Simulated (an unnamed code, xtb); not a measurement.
Final energies of [hydrogen peroxide]+, multiplicity 2 in kcal/mol relative to the start "reference geometry (rough parent molecule geometry)", each level at its own relaxed geometry (xtb for GFN2-xTB, else the unnamed code in def2-TZVP; correlated levels with the program's default frozen cores; the unnamed code runs unrestricted). A star marks a level that ends at another structure (bonds, symmetry or shape) than CCSD(T). A few starts can't show that the lowest structure is among them.

GFN2-xTB has no spin polarisation.

The structure taken as zero, at frozen-core CCSD(T)/def2-TZVP:

```xyz
4

O     -0.5837    -0.0032     0.3053
O      0.5837     0.0032    -0.3053
H     -1.2422    -0.0171    -0.4448
H      1.2422     0.0171     0.4448
```
Charge +1, spin multiplicity 2.

```json
[
 {"start": "reference geometry (rough parent molecule geometry)", "ends at CCSD(T) as": "same bonds (C2h)", "GFN2-xTB": "0.0", "HF": "0.0", "MP2": "0.0", "CCSD(T)": "0.0"},
 {"start": "torsions set: H3-O1-O2-H4 = 60 deg", "ends at CCSD(T) as": "same bonds (C2v); against the zero: another conformation, H–O–O–H torsions 0° against 180°", "GFN2-xTB": "8.8", "HF": "8.6", "MP2": "9.3", "CCSD(T)": "?"},
 {"start": "torsions set: H3-O1-O2-H4 = 90 deg", "ends at CCSD(T) as": "same bonds (C2v); against the zero: another conformation, H–O–O–H torsions 0° against 180°", "GFN2-xTB": "0.0*", "HF": "0.0*", "MP2": "0.0*", "CCSD(T)": "?"}
]
```

### Question
Estimate the withheld CCSD(T) energies.

### Answer

- torsions set: H3-O1-O2-H4 = 60 deg, CCSD(T): 8.9
- torsions set: H3-O1-O2-H4 = 90 deg, CCSD(T): 8.9

* torsions set: H3-O1-O2-H4 = 90 deg, GFN2-xTB: same bonds (C2h); against CCSD(T): another conformation, H–O–O–H torsions 180° against 0°.
* torsions set: H3-O1-O2-H4 = 90 deg, HF: same bonds (C2h); against CCSD(T): O–O 1.25 against 1.31 Å; H–O–O–H torsions 180° against 0°.
* torsions set: H3-O1-O2-H4 = 90 deg, MP2: same bonds (C2h); against CCSD(T): another conformation, H–O–O–H torsions 180° against 0°.
